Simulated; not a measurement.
Geometry (Å), basis def2-TZVPD:
```xyz
2

N      0.00000     0.00000    -0.67553
O      0.00000     0.00000     0.59109
```

Output of a run of the program:

```
WARN dft: RAYON_NUM_THREADS=1 ignored (pool sized by the plan → 1); use --threads N
Functional definition: r2SCAN0
integrals: 0.01 GiB planned
363 factors; their error is unknown
mean field: 0.19 GiB planned
mean field evaluation 1: about -3530.9854 eV, gradient 2.6e1 eV
mean field evaluation 2: about -3527.1010 eV, gradient 4.6e1 eV
mean field evaluation 4: about -3533.7250 eV, gradient 3.2e0 eV
mean field evaluation 8: about -3533.7858 eV, gradient 1.6e-1 eV
mean field evaluation 16: about -3533.7859 eV, gradient 2.8e-5 eV
mean field -3533.78586549 eV, -129.8642352707 hartree, gradient 2.8e-5 eV, S^2 2.022046; 0 other end points of the search recorded, 0 dependent functions left out
the calculation of the forces begins
reference -3533.78587900 eV, -129.8642357673 hartree; 9, 7 occupied and 68, 70 virtual orbitals, 363 factors
Total energy: -3533.78587900 eV, -129.8642357673 hartree
Atom 0 at    -0.000000    -0.000000    -0.675530 Å, force     0.000000    -0.000000     0.677141 eV/Å
Atom 1 at     0.000000     0.000000     0.591089 Å, force    -0.000000     0.000000    -0.677141 eV/Å
Dipole moment:     0.000000     0.000000     0.134962 e Å
```

**Question.** Write an input that produces this run.

**Answer.** One answer among several that fit: 
Input:
```yaml
crystal:
  periodic: [false, false, false]
  atoms:
    - {symbol: N, position_ang: [-0.00000000, -0.00000000, -0.67553048]}
    - {symbol: O, position_ang: [0.00000000, 0.00000000, 0.59108917]}
basis:
  gaussian:
    orbitals: def2-TZVPD
hamiltonian:
  xc: {name: r2SCAN0}
total_charge: -1
magnetization: {spin_polarized: true, initial_magnetization: 2}
output: {forces: true}
```
